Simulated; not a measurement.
ClF, closed-shell singlet (the spin of the measured ground state), most abundant isotopes (18.9984 and 34.9689 u). Constants from fifth-degree fits in 1/R to seven points on the lowest solution found; no spin–orbit coupling, no relativity up to Kr; ω_e x_e and α_e move by some per cent with the fit.

Correlated levels freeze the cores. CBS: X⁻³ extrapolation of the correlation energy, Hartree–Fock from the larger set.

The values were computed with an electronic-structure code (Gaussian basis) for Hartree–Fock, density functionals and correlated methods. Each number belongs to the level named beside it.

At CCSD(T)/CBS(aug-cc-pV(T+d)Z, aug-cc-pV(Q+d)Z): B₀ = 0.51405 cm⁻¹, fundamental 782 cm⁻¹.

Q: Taking the state as ¹Σ, work out the ideal-gas entropy and heat capacity at 298.15 K and 1 bar (rigid rotor, harmonic oscillator at the fundamental, no nuclear spin).

A: 
Translation: S = R(1.5 ln M + 2.5 ln T − 1.1517) with M = 53.967 u gives 158.60 J/(mol K). Rotation: q = kT/(σhcB₀) = 403.1 with σ = 1 and hc/k = 1.43878 cm K, S = R(ln q + 1) = 58.19. Vibration: u = hcν/kT = 3.773, S = R(u/(eᵘ − 1) − ln(1 − e⁻ᵘ)) = 0.93. Sum S° = 217.7 J/(mol K). C_p = 7R/2 + R u² eᵘ/(eᵘ − 1)² = 31.95 J/(mol K).

The program is a quantum-chemistry and plane-wave code.
